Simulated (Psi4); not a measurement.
Psi4 input (wB97X-D/6-31G*):

```
memory 1500 MB

molecule {
-1 1
C    -0.11297246   -0.82618696   -0.93497238
S    -0.00494597   -0.01071399    0.86956393
C    -0.02158301    0.64831402   -0.84621075
H     0.92219812   -1.19358984   -1.06328472
H     0.88672315    1.20370038   -1.10909744
H    -0.92245285    1.22855104   -1.05354184
symmetry c1
no_reorient
no_com
}

set {
  basis 6-31G*
  reference rks
  scf_type pk
  dft_radial_points 99
  dft_spherical_points 590
  e_convergence 1e-8
  d_convergence 1e-7
  maxiter 150
}

e = energy('wb97x-d')
print_out(f'\nFINAL {e:.10f} DIPOLE {variable("CURRENT DIPOLE")[0]:.6f} {variable("CURRENT DIPOLE")[1]:.6f} {variable("CURRENT DIPOLE")[2]:.6f}\n')
```

Problem. Predict the final energy.

Solution. -476.07346 Eh.
